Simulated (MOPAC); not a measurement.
# PH (SMILES [PH]) at PM6-ORG

Aim: the adiabatic ionisation energy of PH at PM6-ORG, from 2 runs. 

The calculation is run with MOPAC 23.2.5.

9 further runs of the same task are left out: 9 set aside as unsound or not needed.

### 1 The system as given

The species is PH (2 atoms), meant as a triplet with charge 0. As SMILES, `[PH]`. All atoms were displaced at random from a relaxed shape. The run starts from this shape.

Bond lengths: P1–H2 1.455 Å.

### 2 A structure relaxation at PM6-ORG

File input.mop:

```
PM6-ORG DISP UHF EF CYCLES=300 TRIPLET MULLIK GNORM=0.05 PRECISE THREADS=1 AUX(PRECISION=6)
PM6-ORG optimise

P      0.007899 1     0.001098 1    -0.030171 1
H      0.014758 1    -0.023723 1     1.424265 1
```

Command:

```
$ mopac input.mop
```

input.out:

```text
MOPAC v23.2.5
PM6-ORG CALCULATION RESULTS
[...]
 *  GNORM      - EXIT WHEN GRADIENT NORM DROPS BELOW 0.050
[...]
           Empirical Formula: H P  =     2 atoms
      MOLECULAR POINT GROUP   :   C*v
[...]
 CYCLE:     1 TIME:   0.000 TIME LEFT:  2.00D  GRAD.:    25.682 HEAT:  57.96358
[...]
 CYCLE:     4 TIME:   0.000 TIME LEFT:  2.00D  GRAD.:     0.017 HEAT:  57.68327
[...]
     SCF FIELD WAS ACHIEVED
[...]
                              SUM =         57.68327 KCAL/MOL = FINAL HEAT OF FORMATION
          TOTAL ENERGY            =       -154.94990 EV
          ELECTRONIC ENERGY       =       -197.84323 EV
          CORE-CORE REPULSION     =         42.89333 EV
          COSMO AREA              =         58.15 SQUARE ANGSTROMS
          COSMO VOLUME            =         41.14 CUBIC ANGSTROMS
          GRADIENT NORM           =          0.01720          =       0.01216 PER ATOM
          IONIZATION POTENTIAL    =          9.231496 EV
          ALPHA SOMO LUMO (EV)    =         -9.231  4.213
          BETA  SOMO LUMO (EV)    =        -11.405  0.247
          NO. OF ALPHA ELECTRONS  =          4
          NO. OF BETA  ELECTRONS  =          2
          MOLECULAR WEIGHT        =         31.9817         POINT GROUP:  C*v
[...]
                             CARTESIAN COORDINATES
   1    P        0.007934152     0.000912372    -0.015052423
   2    H        0.014722848    -0.023537372     1.409146423
           Empirical Formula: H P  =     2 atoms
      MOLECULAR POINT GROUP   :   C*v
[...]
              NET ATOMIC CHARGES AND DIPOLE CONTRIBUTIONS
  ATOM NO.   TYPE          CHARGE      No. of ELECS.   s-Pop       p-Pop       d-Pop
    1          P           0.061326        4.9387     1.92355     3.00961     0.00551
    2          H          -0.061326        1.0613     1.06133
 DIPOLE           X         Y         Z       TOTAL
 POINT-CHG.    -0.002     0.007    -0.420     0.420
 HYBRID         0.005    -0.019     1.105     1.105
 SUM            0.003    -0.012     0.686     0.686
[...]
                    (S**2)  =    2.005927
[...]
 * JOB ENDED NORMALLY *
[...]
```

Run time: 0.04 s. Hardware: 1 thread of Arm Neoverse N1, shared host.

Step by step:

```tsv
step	energy from the first frame kept (eV)	largest force (eV/Å)
0	0.0000	0.7875
1	-0.0090	0.4264
2	-0.0121	0.0222
3	-0.0122	0.0005
```

After the run. Bond lengths: P1–H2 1.424 Å.

### 3 The doublet cation: a structure relaxation at PM6-ORG

File mol.mop:

```
DISP GNORM=0.05 CHARGE=1 CYCLES=300 UHF PM6-ORG AUX(PRECISION=9) THREADS=1
HP charge 1

P      0.007934 +1     0.000912 +1    -0.015052 +1
H      0.014723 +1    -0.023537 +1     1.409146 +1
```

Command:

```
$ mopac mol.mop
```

mol.out:

```text
MOPAC v23.2.5
PM6-ORG CALCULATION RESULTS
[...]
 *  GNORM      - EXIT WHEN GRADIENT NORM DROPS BELOW 0.050
[...]
           Empirical Formula: H P  =     2 atoms
      MOLECULAR POINT GROUP   :   C*v
[...]
 CYCLE:     1 TIME:   0.008 TIME LEFT:  2.00D  GRAD.:     0.332 HEAT:  270.0784
[...]
 CYCLE:     3 TIME:   0.000 TIME LEFT:  2.00D  GRAD.:     0.002 HEAT:  270.0784
[...]
     SCF FIELD WAS ACHIEVED
[...]
                              SUM =        270.07838 KCAL/MOL = FINAL HEAT OF FORMATION
          TOTAL ENERGY            =       -145.73957 EV
          ELECTRONIC ENERGY       =       -188.62294 EV
          CORE-CORE REPULSION     =         42.88337 EV
          COSMO AREA              =         58.15 SQUARE ANGSTROMS
          COSMO VOLUME            =         41.14 CUBIC ANGSTROMS
          GRADIENT NORM           =          0.00232          =       0.00164 PER ATOM
          IONIZATION POTENTIAL    =         16.502501 EV
          ALPHA SOMO LUMO (EV)    =        -16.503 -9.189
          BETA  SOMO LUMO (EV)    =        -19.211 -8.634
          NO. OF ALPHA ELECTRONS  =          3
          NO. OF BETA  ELECTRONS  =          2
          MOLECULAR WEIGHT        =         31.9817         POINT GROUP:  C*v
[...]
                             CARTESIAN COORDINATES
   1    P        0.007933665     0.000914410    -0.015241621
   2    H        0.014723335    -0.023539410     1.409335621
           Empirical Formula: H P  =     2 atoms
      MOLECULAR POINT GROUP   :   C*v
[...]
              NET ATOMIC CHARGES AND DIPOLE CONTRIBUTIONS
  ATOM NO.   TYPE          CHARGE      No. of ELECS.   s-Pop       p-Pop       d-Pop
    1          P           1.018140        3.9819     1.92668     2.04951     0.00567
    2          H          -0.018140        1.0181     1.01814
 DIPOLE           X         Y         Z       TOTAL
 POINT-CHG.    -0.002     0.006    -0.340     0.340
 HYBRID         0.005    -0.018     1.031     1.031
 SUM            0.003    -0.012     0.691     0.691
[...]
                    (S**2)  =    0.751530
[...]
 * JOB ENDED NORMALLY *
[...]
```

Run time: 0.04 s. Hardware: 1 thread of Arm Neoverse N1, shared host.

Step by step:

```tsv
step	energy from the first frame kept (eV)	largest force (eV/Å)
0	0.0000	0.0102
1	0.0001	0.0528
2	0.0000	0.0001
```

### 4 What came out

At PM6-ORG:

| quantity | value |
| --- | --- |
| run 1, PM6-ORG: total energy at the end | -5.69430 Eh |
| run 1, PM6-ORG: dipole moment | 0.69 D |
| run 1, PM6-ORG: HOMO energy (over α and β) | -9.23 eV |
| run 1, PM6-ORG: LUMO energy (over α and β) | 0.25 eV |
| run 1, PM6-ORG: bond length | 1.424 Å |
| run 1, PM6-ORG: dispersion energy | -0.10 kJ/mol |
| run 1, PM6-ORG: heat of formation | 57.7 kcal/mol |
| run 1, PM6-ORG: ⟨S²⟩ | 2.006 |
| doublet cation: total energy at the end | -5.35583 Eh |
| doublet cation: HOMO energy (over α and β) | -16.50 eV |
| doublet cation: LUMO energy (over α and β) | -9.19 eV |
| doublet cation: bond length | 1.425 Å |
| doublet cation: dispersion energy | -0.10 kJ/mol |
| doublet cation: heat of formation | 270.1 kcal/mol |
| doublet cation: ⟨S²⟩ | 0.752 |
| adiabatic ionisation energy (to the doublet cation, no zero-point term) | 9.210 eV |

What this shows: The adiabatic ionisation energy (to the doublet cation, no zero-point term) is 9.21 eV (889 kJ/mol). The optimisation (run 1, PM6-ORG) took 3 steps and changed the energy by -0.012 eV. The optimisation (doublet cation) took 2 steps and changed the energy by -0.000 eV.
